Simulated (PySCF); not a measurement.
Predicted microwave data (PBE0-D3(BJ)/def2-SVP geometry optimisation, gas phase (PySCF 2.14.0)) for one isomer of C3H6N2:

```
Rotational constants : A = 21581, B = 2868, C = 2618 MHz
Dipole components    : |μa| = 0.44 D, |μb| = 0.31 D, |μc| = 1.16 D
Inertial defect      : -6.62 u·Å²
κ                    : -0.97
```

Problem. Which structure is it? (One computed conformer of each.)
A. `[H]/[N:1]=[CH:2]\[C@@H:3]1[CH2:4][NH:5]1` with N1–C2–C3–C4 67°
B. `[CH2:1]=[N:2]/[CH:3]=[N:4]/[CH3:5]` with C1–N2–C3–N4 43°
C. `N(C)(C)C#N`
D. `[H]/[N:5]=[CH:4]\[CH2:3][N:2]=[CH2:1]` with C1–N2–C3–C4 -135°, N2–C3–C4–N5 -3°
E. `[CH2:1]=[CH:2]/[CH:3]=[N:4]/[NH2:5]` with C1–C2–C3–N4 180°, C3–N4–N5–H 21° and 160°
F. `[NH2:1][CH2:2][C@H:3]1[CH:4]=[N:5]1` with H–N1–C2–C3 55° and -61°, N1–C2–C3–C4 -135°

Solution. B. It is C=N/C=N/C, a near-prolate asymmetric top, point group C1. The candidates at the same level (rigid rotor, commonest isotopes):

| SMILES | A (MHz) | B (MHz) | C (MHz) | μa (D) | μb (D) | μc (D) | Δ (u·Å²) | point group | rotor |
| --- | --- | --- | --- | --- | --- | --- | --- | --- | --- |
| [H]/N=C\CN=C | 13978 | 3273 | 2808 | 2.92 | 1.95 | 0.58 | -10.59 | C1 | near-prolate asymmetric top |
| [H]/N=C\[C@@H]1CN1 | 12302 | 4020 | 3708 | 3.45 | 1.49 | 0.99 | -30.51 | C1 | near-prolate asymmetric top |
| C=N/C=N/C | 21581 | 2868 | 2618 | 0.44 | 0.31 | 1.16 | -6.62 | C1 | near-prolate asymmetric top |
| CN(C)C#N | 8978 | 4217 | 2997 | 4.77 | 0.00 | 0.12 | -7.49 | Cs | asymmetric top |
| NC[C@H]1C=N1 | 15337 | 3387 | 3090 | 1.11 | 1.52 | 0.90 | -18.65 | C1 | near-prolate asymmetric top |
| C=C/C=N/N | 35486 | 2347 | 2204 | 1.39 | 1.42 | 0.89 | -0.33 | – | near-prolate asymmetric top |

`C=C/C=N/N` has A 64 % too high; `CN(C)C#N` has A 58 % too low; `NC[C@H]1C=N1` has A 29 % too low; `[H]/N=C\[C@@H]1CN1` has A 43 % too low; `[H]/N=C\CN=C` has A 35 % too low. No structure here is proved a minimum.

Cost: 6 timed runs behind this (PBE0-D3(BJ)/def2-SVP geometry optimisation; inputs of 11 atoms) took 11 to 31 s of wall time each (median 21 s), on one thread of Arm Neoverse V1 or Arm Neoverse V2 (where recorded). Some hosts were shared with other jobs.
